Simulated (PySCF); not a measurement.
C₅H (doublet state).
Geometry (PBE0-D3(BJ)/def2-SVP, Å), atoms numbered from 1 in this order:
```
atom  x, y, z in Å
C1    -0.723    0.342   -0.734
C2    -1.492    0.970   -1.438
C3    -2.368    1.684   -2.238
C4    -3.627    1.854   -2.804
C5    -2.645    2.757   -3.072
H6    -0.041   -0.211   -0.113
```

As a line formula: `[C]1(C#C1)C#C` [radical].

Computed, not measured: UKS B3LYP, IGLO-III on C, pcH-1 on H, non-relativistic, mean-field spin-orbit, GIAO (PySCF 2.14.0). Geometry: PBE0-D3(BJ)/def2-SVP; no solvent, vibrations or thermal averaging. Stability of the SCF solution: not tested.

Problem. Give the principal g shifts and their parts.

Solution. 
```tsv
Δg (ppm)	1	2	3
relativistic mass correction	-173	-173	-173
gauge correction	27	13	-26
orbital Zeeman/spin–orbit	-1857	-666	3898
total	-2003	-826	3699
```

So g = 2.00032, 2.00149, 2.00602 and g_iso = 2.00261; the tensor is rhombic: the two nearest values differ by 21 % of g3 − g1. Axes: g1 points within 1° of the C2–C3 bond, g2 points within 1° of the C4–C5 bond and g3 is normal to the molecular plane.

Problem. How much does each term add to the isotropic shift?

Solution. The orbital-Zeeman/spin–orbit term 459, the mass correction -173 and the gauge correction 4 ppm, for a total of 290 ppm. The orbital-Zeeman/spin–orbit term is the largest in size. The mass correction is the same along every axis, so the anisotropy comes from the other two: their spans along these axes are 53 (gauge) and 5755 ppm (orbital Zeeman/spin–orbit).

Problem. What are the electron Larmor frequencies g μB B/h along the three axes at 350 mT?

Solution. 9.7989, 9.8047, 9.8269 GHz for g1, g2 and g3, a range of 27.9 MHz.

Problem. At 9.368 GHz, how far is the centre of the isotropic spectrum from where a free electron (g = 2.002319) resonates?

Solution. B = hν/(g μB) with μB/h = 13.99624 MHz/mT gives 334.27 mT for the free electron and 334.23 mT at g_iso, 0.05 mT lower.

Problem. In a frozen sample, at which fields do the three g values resonate at 9.5, 34, 94 and 263 GHz (hyperfine left aside), and which band first spreads them over more than twice a line width of 1.0 mT?

Solution. 
| band | GHz | B(g3) mT | B(g2) mT | B(g1) mT | spread mT |
| --- | --- | --- | --- | --- | --- |
| X | 9.5 | 338.36 | 339.12 | 339.32 | 0.96 |
| Q | 34.0 | 1210.97 | 1213.71 | 1214.42 | 3.45 |
| W | 94.0 | 3347.97 | 3355.54 | 3357.51 | 9.54 |
| J | 263.0 | 9367.19 | 9388.37 | 9393.89 | 26.70 |

The spread grows in proportion to the frequency. Q band is the first where it exceeds 2.0 mT.

The largest Mulliken spin populations are on C3 (+0.31), C5 (+0.31), C4 (+0.30) and C1 (+0.20). Four atoms exceed +0.15.

The HOMO–LUMO gaps are 4.29 eV among the α and 3.01 eV among the β orbitals.

Time: 18 s of wall time (grids of density and orbitals included); peak memory 0.73 GiB. Hardware: Intel Xeon Platinum 8488C, one thread, shared host with 96 logical CPUs at a one-minute load of 55.
